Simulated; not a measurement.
**1T (CdI2-type) PtS₂: smallest direct gap on the k points sampled by level of theory**

No measured value is used here.

```json
[
 {"level (code)": "LDA+SOC", "value (eV)": "0.80", "cell (Å³/atom)": "18.26"},
 {"level (code)": "BLYP", "value (eV)": "0.89", "cell (Å³/atom)": "18.26"},
 {"level (code)": "PBEsol+SOC", "value (eV)": "___", "cell (Å³/atom)": "18.26"},
 {"level (code)": "RPBE", "value (eV)": "0.91", "cell (Å³/atom)": "18.26"},
 {"level (code)": "r²SCAN+SOC", "value (eV)": "___", "cell (Å³/atom)": "20.44"},
 {"level (code)": "r²SCAN0", "value (eV)": "3.10", "cell (Å³/atom)": "20.65"},
 {"level (code)": "Hartree–Fock", "value (eV)": "7.77", "cell (Å³/atom)": "18.26"}
]
```

Question: Fill in the missing entries.

Answer: 
- PBEsol+SOC, value (eV): 0.84
- r²SCAN+SOC, value (eV): 1.43

At these levels the smallest gap is indirect and lower: LDA+SOC 0.51, BLYP 0.60, PBEsol+SOC 0.56, RPBE 0.63, r²SCAN+SOC 1.28, r²SCAN0 2.91, Hartree–Fock 6.80 eV. Computed values are for a static lattice. Spin–orbit coupling is included only where a level's name says +SOC; with heavier elements it mostly lowers gaps and can invert bands.  r²SCAN+SOC, r²SCAN0: the relaxed cell of this layered solid lies over 5 % above the published volume, where the minimum can be shallow. r²SCAN+SOC, r²SCAN0: the cell comes from a level without a dispersion term, which matters for the spacing of layers, chains or molecules. LDA+SOC, BLYP, PBEsol+SOC, RPBE and Hartree–Fock are at one published cell, with the same atomic positions (relaxed with PBEsol); r²SCAN+SOC at the level's own relaxed cell; r²SCAN0 at the level's own relaxed cell. Cutoffs and k meshes differ between the levels. The program's density-functional and Hartree–Fock values are scalar-relativistic unless marked +SOC, with PAW data made under PBE.
